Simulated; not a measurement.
# InPS4 (I-4, No. 82)

All values below come from PBE+SOC (plane waves, PAW).

Settings: plane-wave cutoff 520 eV, 8×8×8 k mesh, Fermi–Dirac smearing 0.01 eV, PAW data made under PBE.

Cell: measured lattice: a = b = 5.6230 Å, c = 9.0580 Å, α = β = γ = 90.00°.

band gap: 2.45 eV (indirect)
smallest direct gap on the k points sampled: 2.56 eV
direct gap at Γ: 2.84 eV

Note: cell and atoms aren't relaxed at this level (largest force component 0.31 eV/Å, pressure 3.2 GPa).

Computed values are for the static lattice.

It cost about 7 core-minutes (a rough figure) of CPU time.
